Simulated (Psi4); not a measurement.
# B3LYP/def2-SVP (sweep point 2) run of NOF (nitrosyl fluoride)

Aim: the vertical ionisation energy of NOF (nitrosyl fluoride) at B3LYP/def2-SVP (sweep point 2), from 2 runs. 

Program for the calculation: Psi4 1.11.

### Step 1. Starting point

The species is NOF (3 atoms), meant as a singlet with charge 0. As SMILES, `O=NF`. Geometry: relaxed at GFN2-xTB.

Bond lengths: O1–N2 1.139 Å, N2–F3 1.492 Å. Angles: O1–N2–F3 111.3°.

### Step 2. A single-point energy at B3LYP/def2-SVP (sweep point 2)

Input file input.in:

```
memory 1.6 GB

molecule mol {
  0 1
  O      1.66530225     0.45933573     0.96725632
  N      0.27829997    -0.91016769     0.05497213
  F     -1.94362111     0.45085086    -1.02224735
  units au
  symmetry c1
}

set {
  basis                def2-SVP
  puream               true
  scf_type             pk
  dft_radial_points    99
  dft_spherical_points 590
}

result, w = energy('b3lyp', return_wfn=True)
```

On the command line:

```sh
$ psi4 -i input.in -o input.out -n 1
```

input.out:

```text
[...]
  Running in c1 symmetry.
[...]
  Nuclear repulsion =   65.836732049838020
[...]
  Multiplicity = 1
[...]
  Nalpha       = 12
  Nbeta        = 12
[...]
    Number of basis functions: 42
[...]
   @RKS iter   1:  -229.46416307944227   -3.08667e-01   1.02802e-02 ADIIS/DIIS
[...]
   @RKS iter   9:  -229.52624645229844   -1.16916e-09   1.43882e-07 DIIS
[...]
    Orbital Energies [Eh]
    ---------------------
    Doubly Occupied:
       1A    -24.688336     2A    -19.290052     3A    -14.562635
       4A     -1.300391     5A     -1.145114     6A     -0.702764
       7A     -0.588026     8A     -0.564637     9A     -0.546325
      10A     -0.405417    11A     -0.394441    12A     -0.339326
[...]
  @RKS Final Energy:  -229.52624645229844
   => Energetics <=
    Nuclear Repulsion Energy =             65.8367320498380195
    One-Electron Energy =                -446.6980419337427861
    Two-Electron Energy =                 172.1920547528149541
    DFT Exchange-Correlation Energy =     -20.8569913212086391
    Empirical Dispersion Energy =           0.0000000000000000
    VV10 Nonlocal Energy =                  0.0000000000000000
    Total Energy =                       -229.5262464522984374
[...]
 Multipole Moments:
 ------------------------------------------------------------------------------------
     Multipole            Electronic (a.u.)      Nuclear  (a.u.)        Total (a.u.)
 ------------------------------------------------------------------------------------
 L = 1.  Multiply by 2.5417464519 to convert [e a0] to [Debye]
 Dipole X            :         -0.5738776            1.0280149            0.4541373
 Dipole Y            :          0.0623293           -0.1911438           -0.1288145
 Dipole Z            :         -0.0000000            0.0000000           -0.0000000
 Magnitude           :                                                    0.4720528
[...]
```

Run time: 3.6 s. Hardware: 1 thread of AMD EPYC 9R45 (Zen 5), shared host; peak memory 0.4 GiB.

### Step 3. The doublet cation, same level

Input file input.inp:

```
memory 1600 MB

molecule {
  1 2
  O      1.66530225     0.45933573     0.96725632
  N      0.27829997    -0.91016769     0.05497213
  F     -1.94362111     0.45085086    -1.02224735
  units bohr
  symmetry c1
}

set basis def2-SVP
set reference uks
set puream true
set scf_type pk
set dft_radial_points 99
set dft_spherical_points 590
set maxiter 150

result, w = energy('b3lyp', return_wfn=True)
```

On the command line:

```sh
$ psi4 -i input.inp -o input.out -n 1
```

input.out:

```text
[...]
  Running in c1 symmetry.
[...]
  Nuclear repulsion =   65.836732049838020
[...]
  Multiplicity = 2
[...]
  Nalpha       = 12
  Nbeta        = 11
[...]
    Number of basis functions: 42
[...]
   @UKS iter   1:  -228.97600453335644    1.79492e-01   9.82004e-03 ADIIS/DIIS
[...]
   @UKS iter  11:  -229.04924323374837   -4.13017e-08   7.14685e-07 DIIS
[...]
   @S^2 Observed:                7.655777808E-01
[...]
    Orbital Energies [Eh]
    ---------------------
    Alpha Occupied:
       1A    -25.126887     2A    -19.734449     3A    -14.983244
       4A     -1.709141     5A     -1.559843     6A     -1.102095
       7A     -0.997005     8A     -0.950035     9A     -0.949452
      10A     -0.796896    11A     -0.790573    12A     -0.770700
    Alpha Virtual:
      13A     -0.517264    14A     -0.405846    15A     -0.026699
      16A      0.171631    17A      0.309631    18A      0.321876
      19A      0.346877    20A      0.497812    21A      0.538726
      22A      0.566730    23A      0.799468    24A      0.820487
      25A      0.863640    26A      0.899587    27A      1.188592
[...]
  @UKS Final Energy:  -229.04924323374837
   => Energetics <=
    Nuclear Repulsion Energy =             65.8367320498380195
    One-Electron Energy =                -437.1594130575717259
    Two-Electron Energy =                 162.7390075088481183
    DFT Exchange-Correlation Energy =     -20.4655697348627861
    Empirical Dispersion Energy =           0.0000000000000000
    VV10 Nonlocal Energy =                  0.0000000000000000
    Total Energy =                       -229.0492432337483706
[...]
 Multipole Moments:
 ------------------------------------------------------------------------------------
     Multipole            Electronic (a.u.)      Nuclear  (a.u.)        Total (a.u.)
 ------------------------------------------------------------------------------------
 L = 1.  Multiply by 2.5417464519 to convert [e a0] to [Debye]
 Dipole X            :         -0.4140532            1.0280149            0.6139617
 Dipole Y            :         -0.0941563           -0.1911438           -0.2853001
 Dipole Z            :         -0.0000000            0.0000000           -0.0000000
 Magnitude           :                                                    0.6770119
[...]
```

Wall time 5.1 s (1 thread of AMD EPYC 9R45 (Zen 5), shared host); peak memory 0.4 GiB.

### Step 4. What came out

At B3LYP/def2-SVP (sweep point 2):

| quantity | value |
| --- | --- |
| singlet NOF: total energy | -229.52625 Eh |
| singlet NOF: dipole moment | 1.20 D |
| singlet NOF: HOMO energy | -9.23 eV |
| singlet NOF: LUMO energy | -3.51 eV |
| singlet NOF: HOMO–LUMO gap | 5.72 eV |
| doublet cation: total energy | -229.04924 Eh |
| doublet cation: HOMO energy (highest over α and β) | -20.94 eV |
| doublet cation: LUMO energy (lowest over α and β) | -16.71 eV |
| doublet cation: ⟨S²⟩ | 0.766 |
| vertical ionisation energy (to the doublet cation) | 12.980 eV |

Removing an electron at fixed nuclei costs 12.98 eV (299 kcal/mol). The negative HOMO energy of the first species, 9.23 eV, lies 3.75 eV below that difference.
